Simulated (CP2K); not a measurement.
# CH4Si (SMILES C[SiH]): KT2/DZVP-MOLOPT-PBE-GTH (core potential, electric field (0, 0.002, 0) a.u., ngrids 4)

Aim: the vertical singlet–triplet gap of CH4Si at KT2/DZVP-MOLOPT-PBE-GTH (core potential, electric field (0, 0.002, 0) a.u., ngrids 4), from 2 runs. 

The results are computed with CP2K 2026.2.

2 further runs of the same task are left out: 2 set aside as unsound or not needed.

### 1 The molecule

CH4Si: 6 atoms, total charge 0, spin state singlet. As SMILES, `C[SiH]`. Geometry: relaxed at PBE0-D4/def2-TZVP.

Bond lengths: C1–Si2 1.892 Å, C1–H3 1.098 Å, C1–H4 1.091 Å, C1–H5 1.098 Å, Si2–H6 1.531 Å. Angles: C1–Si2–H6 94.2°, Si2–C1–H3 109.7°, Si2–C1–H4 113.8°, Si2–C1–H5 109.5°, H3–C1–H4 109.0°, H3–C1–H5 105.5°, H4–C1–H5 109.0°.

### 2 A single-point energy at KT2/DZVP-MOLOPT-PBE-GTH (core potential, electric field (0, 0.002, 0) a.u., ngrids 4)

Input file mol.inp:

```
&GLOBAL
  PROJECT_NAME mol
  RUN_TYPE ENERGY
  PRINT_LEVEL MEDIUM
&END GLOBAL

&FORCE_EVAL
  METHOD QUICKSTEP
  &DFT
    BASIS_SET_FILE_NAME BASIS_MOLOPT_UZH
    POTENTIAL_FILE_NAME POTENTIAL_UZH
    CHARGE 0
    MULTIPLICITY 1
    &QS
      METHOD GPW
      EPS_DEFAULT 1.0E-10
    &END QS
    &MGRID
      CUTOFF 280
      REL_CUTOFF 50
      NGRIDS 4
    &END MGRID
    &POISSON
      PERIODIC NONE
      POISSON_SOLVER WAVELET
    &END POISSON
    &SCF
      SCF_GUESS ATOMIC
      EPS_SCF 5.0E-07
      MAX_SCF 50
      &OT ON
        MINIMIZER DIIS
        PRECONDITIONER FULL_ALL
      &END OT
      &OUTER_SCF
        EPS_SCF 5.0E-07
        MAX_SCF 10
      &END OUTER_SCF
    &END SCF
    &XC
      &XC_FUNCTIONAL
        &GGA_XC_KT2
        &END GGA_XC_KT2
      &END XC_FUNCTIONAL
    &END XC
    &EXTERNAL_POTENTIAL
      FUNCTION A*Y
      PARAMETERS A
      VALUES -0.002
      UNITS hartree*bohr^-1
    &END EXTERNAL_POTENTIAL
    &PRINT
      &MOMENTS
        PERIODIC F
        REFERENCE COM
        MAX_MOMENT 1
      &END MOMENTS
      &MO_CUBES
        NLUMO 3
        NHOMO -1
        WRITE_CUBE F
      &END MO_CUBES
      &HIRSHFELD OFF
      &END HIRSHFELD
    &END PRINT
  &END DFT
  &SUBSYS
    &CELL
      ABC [angstrom] 9.9 9.9 9.9
      PERIODIC NONE
    &END CELL
    &COORD
      C      4.976300     4.491800     4.523100
      Si     5.987100     5.067600     6.015700
      H      3.912900     4.447700     4.791200
      H      5.284800     3.522200     4.130400
      H      5.045800     5.239800     3.722600
      H      5.212000     6.377800     6.177400
    &END COORD
    &KIND C
      BASIS_SET DZVP-MOLOPT-PBE-GTH-q4
      POTENTIAL GTH-PBE-q4
    &END KIND
    &KIND Si
      BASIS_SET DZVP-MOLOPT-PBE-GTH-q4
      POTENTIAL GTH-PBE-q4
    &END KIND
    &KIND H
      BASIS_SET DZVP-MOLOPT-PBE-GTH-q1
      POTENTIAL GTH-PBE-q1
    &END KIND
  &END SUBSYS
&END FORCE_EVAL
```

Started as:

```console
$ OMP_NUM_THREADS=1 cp2k.psmp mol.inp > mol.out
```

Standard output:

```text
CP2K| version string:                                       CP2K version 2026.2
[...]
 GLOBAL| Method name                                                        CP2K
[...]
 GLOBAL| Run type                                                         ENERGY
[...]
 DFT| Spin restricted Kohn-Sham (RKS) calculation                            RKS
 DFT| Multiplicity                                                             1
[...]
 DFT| Charge                                                                   0
[...]
 FUNCTIONAL| GGA_XC_KT2:
[...]
 QS| Method:                                                                 GPW
[...]
 QS| Density cutoff [a.u.]:                                                140.0
[...]
 QS| Relative density cutoff [a.u.]:                                        25.0
[...]
                             - Atoms:                                          6
[...]
                             - Spherical basis functions:                     46
[...]
 Number of electrons:                                                         12
[...]
     1 OT DIIS     0.15E+00    3.1     0.21351237       -11.0434462153 -1.10E+01
[...]
    17 OT DIIS     0.15E+00    1.3     0.00000047       -11.8734934464 -2.21E-11
  *** SCF run converged in    17 steps ***
[...]
  Overlap energy of the core charge distribution:               0.00000084240623
  Self energy of the core charge distribution:                -29.21532658419755
  Core Hamiltonian energy:                                      8.38417331668046
  Hartree energy:                                              13.24486433736025
  Exchange-correlation energy:                                 -4.28720418696028
  Total energy:                                               -11.87349344638639
[...]
                     Mulliken Population Analysis
 #  Atom  Element  Kind  Atomic population                           Net charge
       1     C        1          4.518381                             -0.518381
       2     Si       2          3.687149                              0.312851
       3     H        3          0.884388                              0.115612
       4     H        3          0.898898                              0.101102
       5     H        3          0.878368                              0.121632
       6     H        3          1.132816                             -0.132816
 # Total charge                             12.000000                 -0.000000
[...]
  Dipole moment [Debye]
    X= -0.6409812E+00 Y=  0.1306460E-02 Z= -0.7947771E+00  Total=      1.0210432
[...]
 HOMO - LUMO gap [eV] :    1.812918
 ENERGY| Total FORCE_EVAL ( QS ) energy [hartree]            -11.873493446386394
[...]
```

Wall time 32 s (1 thread of Intel Xeon Platinum 8488C (Sapphire Rapids), shared host); peak memory 0.52 GiB.

### 3 The triplet at the same level

Input file job.inp:

```
&GLOBAL
    PROJECT_NAME job
    RUN_TYPE ENERGY
    PRINT_LEVEL MEDIUM
&END GLOBAL
&FORCE_EVAL
    METHOD QUICKSTEP
    &DFT
        BASIS_SET_FILE_NAME BASIS_MOLOPT_UZH
        POTENTIAL_FILE_NAME POTENTIAL_UZH
        MULTIPLICITY 3
        UKS T
        &QS
            METHOD GPW
            EPS_DEFAULT 1.0E-10
        &END QS
        &MGRID
            CUTOFF 280
            REL_CUTOFF 50
            NGRIDS 4
        &END MGRID
        &POISSON
            PERIODIC NONE
            POISSON_SOLVER WAVELET
        &END POISSON
        &SCF
            SCF_GUESS ATOMIC
            EPS_SCF 5.0E-07
            MAX_SCF 100
            ADDED_MOS 5
            &DIAGONALIZATION
                ALGORITHM STANDARD
            &END DIAGONALIZATION
            &MIXING
                METHOD BROYDEN_MIXING
                ALPHA 0.2
                NBUFFER 8
            &END MIXING
        &END SCF
        &XC
            &XC_FUNCTIONAL
                &GGA_XC_KT2
                &END GGA_XC_KT2
            &END XC_FUNCTIONAL
        &END XC
        &EXTERNAL_POTENTIAL
            FUNCTION A*Y
            PARAMETERS A
            VALUES -0.002
            UNITS hartree*bohr^-1
        &END EXTERNAL_POTENTIAL
        &PRINT
            &MOMENTS
                PERIODIC F
                REFERENCE COM
                MAX_MOMENT 1
            &END MOMENTS
            &MO ON
                ENERGIES T
                OCCUPATION_NUMBERS T
                NDIGITS 6
                &EACH
                    QS_SCF 0
                &END EACH
                ADD_LAST NUMERIC
            &END MO
            &HIRSHFELD OFF
            &END HIRSHFELD
        &END PRINT
    &END DFT
    &SUBSYS
        &CELL
            ABC 9.9 9.9 9.9
            PERIODIC NONE
        &END CELL
        &COORD
            C      4.976300     4.491800     4.523100
            Si     5.987100     5.067600     6.015700
            H      3.912900     4.447700     4.791200
            H      5.284800     3.522200     4.130400
            H      5.045800     5.239800     3.722600
            H      5.212000     6.377800     6.177400
        &END COORD
        &KIND C
            BASIS_SET DZVP-MOLOPT-PBE-GTH-q4
            POTENTIAL GTH-PBE-q4
        &END KIND
        &KIND Si
            BASIS_SET DZVP-MOLOPT-PBE-GTH-q4
            POTENTIAL GTH-PBE-q4
        &END KIND
        &KIND H
            BASIS_SET DZVP-MOLOPT-PBE-GTH-q1
            POTENTIAL GTH-PBE-q1
        &END KIND
    &END SUBSYS
&END FORCE_EVAL
```

Started as:

```console
$ OMP_NUM_THREADS=1 cp2k.psmp job.inp > job.out
```

Standard output:

```text
CP2K| version string:                                       CP2K version 2026.2
[...]
 GLOBAL| Method name                                                        CP2K
[...]
 GLOBAL| Run type                                                         ENERGY
[...]
 DFT| Spin unrestricted (spin-polarized) Kohn-Sham calculation               UKS
 DFT| Multiplicity                                                             3
[...]
 DFT| Charge                                                                   0
[...]
 FUNCTIONAL| GGA_XC_KT2:
[...]
 QS| Method:                                                                 GPW
[...]
 QS| Density cutoff [a.u.]:                                                140.0
[...]
 QS| Relative density cutoff [a.u.]:                                        25.0
[...]
                             - Atoms:                                          6
[...]
                             - Spherical basis functions:                     46
[...]
 Number of electrons:                                                          7
[...]
     1 NoMix/Diag. 0.20E+00    4.3     0.41421732       -11.5328009384 -1.15E+01
[...]
    23 Broy./Diag. 0.20E+00    3.0     0.00000023       -11.8402901046 -4.30E-06
  *** SCF run converged in    23 steps ***
[...]
  Overlap energy of the core charge distribution:               0.00000084240623
  Self energy of the core charge distribution:                -29.21532658419755
  Core Hamiltonian energy:                                      8.36732208997136
  Hartree energy:                                              13.30890097948707
  Exchange-correlation energy:                                 -4.30151732431651
  Total energy:                                               -11.84029010463414
[...]
  Ideal and single determinant S**2 :                    2.000000       2.005067
[...]
                     Mulliken Population Analysis
 #  Atom  Element  Kind  Atomic population (alpha,beta) Net charge  Spin moment
       1     C        1         2.262246     2.234273    -0.496519     0.027973
       2     Si       2         2.837176     0.932397     0.230427     1.904779
       3     H        3         0.448155     0.427423     0.124422     0.020732
       4     H        3         0.445818     0.450937     0.103246    -0.005119
       5     H        3         0.445177     0.424341     0.130482     0.020837
       6     H        3         0.561428     0.530629    -0.092058     0.030799
 # Total charge and spin        7.000000     5.000000     0.000000     2.000000
[...]
  Dipole moment [Debye]
    X=  0.3958243E-01 Y= -0.4197102E+00 Z= -0.3694291E+00  Total=      0.5605366
 ENERGY| Total FORCE_EVAL ( QS ) energy [hartree]            -11.840290104634141
[...]
```

Run time: 85 s. Hardware: 1 thread of Intel Xeon Platinum 8488C (Sapphire Rapids), shared host; peak memory 1.2 GiB.

### 4 Summary of results

At KT2/DZVP-MOLOPT-PBE-GTH (core potential, electric field (0, 0.002, 0) a.u., ngrids 4):

| quantity | value |
| --- | --- |
| singlet: total energy | -11.87349 Eh |
| singlet: dipole moment | 1.02 D |
| triplet: total energy | -11.84029 Eh |
| triplet: dipole moment | 0.56 D |
| triplet: ⟨S²⟩ | 2.005 |
| vertical energy of the triplet above the singlet | 0.904 eV |

In words: At this shape the triplet lies 0.90 eV (87.2 kJ/mol) above the singlet.
